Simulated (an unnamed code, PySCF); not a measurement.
Species: thiophene, C4H4S (charge 0, singlet). SMILES: c1ccsc1
Coordinates optimised at B3LYP-D3(BJ)/def2-TZVP (unnamed code):
```
C
C 1 1.3651
H 2 1.0774 1 128.21
H 1 1.0803 2 123.42 3 0.00
C 1 1.4223 4 124.03 2 180.00
C 5 1.3651 1 112.56 4 -180.00
H 6 1.0774 5 128.21 1 -180.00
H 5 1.0803 6 123.42 7 0.00
S 6 1.7182 7 120.29 5 -180.00
```
Unstable Hartree-Fock reference: c1ccsc1.

Property: enthalpy of formation at 298 K (from the atomisation energy, B3LYP-D3(BJ)/def2-TZVP harmonic zero-point and thermal terms from PySCF, and the atoms' enthalpies of formation in the G2/97 table; no spin-orbit terms, and no core term in the frozen-core levels), in kcal/mol. Valence correlation only, unless marked. UHF or UKS for open shells. Spin-orbit coupling is left out. No relativistic terms. The coupled-cluster limit lacks core correlation, which all-electron functionals hold. CBS marks a two-point X^-3 extrapolation of the correlation energy; Hartree-Fock from the larger set. [CCSD(T)-MP2]/basis is that difference in the basis named.

| level | program | enthalpy of formation at 298 K (kcal/mol) | minus last row |
|---|---|---|---|
| PBE/def2-TZVPD | unnamed code | -5.6 | -35.3 |
| BLYP-D3(BJ)/def2-TZVPD | unnamed code + dftd3 | 27.1 | -2.6 |
| r2SCAN-D3(BJ)/def2-TZVPD | unnamed code + dftd3 | 18.8 | -10.9 |
| r2SCAN-D4/def2-TZVPD | unnamed code + dftd4 | 19.0 | -10.7 |
| PBE0-D4/def2-TZVP | unnamed code + dftd4 | 10.9 | -18.8 |
| PBE0/def2-TZVP | unnamed code | 15.4 | -14.3 |
| PBE0/def2-TZVPD | unnamed code | 15.2 | -14.5 |
| TPSSh/def2-TZVPD | PySCF | 28.5 | -1.2 |
| HSE06-D3(BJ)/def2-TZVPD | unnamed code + dftd3 | 10.4 | -19.3 |
| CAM-B3LYP-D4/def2-TZVPD | unnamed code + dftd4 | 28.3 | -1.4 |
| wB97X/def2-TZVPD | unnamed code | 29.9 | 0.2 |
| B2GP-PLYP-D3(BJ)/def2-TZVPD | unnamed code + dftd3 | 35.5 | 5.8 |
| B2PLYP-D3(BJ)/def2-TZVPD | unnamed code + dftd3 | 33.2 | 3.5 |
| PBE-QIDH/def2-TZVPD | unnamed code | 24.1 | -5.6 |
| SCS-MP2/STO-3G | unnamed code | 31.0 | 1.3 |
| SCS-MP2/aug-cc-pV(D+d)Z | unnamed code | 85.8 | 56.1 |
| SCS-MP2/cc-pV(T+d)Z | unnamed code | 42.7 | 13.0 |
| CCSD/STO-3G | unnamed code | 24.5 | -5.2 |
| CCSD/cc-pV(T+d)Z | unnamed code | 77.7 | 48.0 |
| CCSD(T)/cc-pV(D+d)Z | unnamed code | 105.0 | 75.3 |
| RI-MP2/CBS(cc-pV(T+d)Z,cc-pV(Q+d)Z)+[CCSD(T)-MP2]/cc-pV(T+d)Z | unnamed code | 29.7 | 0.0 |
